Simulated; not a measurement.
The cluster SiO2, relaxed as a singlet with RKS PBE0-D4/def2-TZVP, starting from the GFN1-xTB geometry. Force threshold 0.02 eV/Å.

The structure holds 1 bond(s) between oxygen atoms. The restricted singlet is unstable towards broken spin symmetry in Hartree–Fock (as tested in another run); at PBE0-D4/def2-TZVP this wasn't settled. Another isomer (singlet) lies 2.41 eV lower at PBE0-D4/def2-TZVP; other spin states weren't run for this one.

Start:

```xyz
3

Si    0.005   -0.955    0.184
O    -0.745    0.451   -0.206
O     0.740    0.504    0.022
```

(1) Estimate the energy that the relaxation releases and the steps that it takes.

(2) Does the start keep its bonding and symmetry?

(3) Predict the relaxed structure.

Results:

(1) 0.5 kcal/mol, in 4 steps; 2.1 s on 4 threads of AMD EPYC 7B13 on a shared host. No frequencies were taken in this run, so the end may be a saddle point.

(2) By distances, no bond broke or formed. The bond that changes most is O2–O3, from 1.50 to 1.54 Å (atoms count from 1). Point group C2v at the start, C2v at the end, both within 0.05 Å.

(3) 
```xyz
3

Si    0.005   -0.958    0.185
O    -0.764    0.452   -0.210
O     0.758    0.506    0.025
```
Bond lengths: 2 × O–Si 1.65 Å; 1 × O–O 1.54 Å.
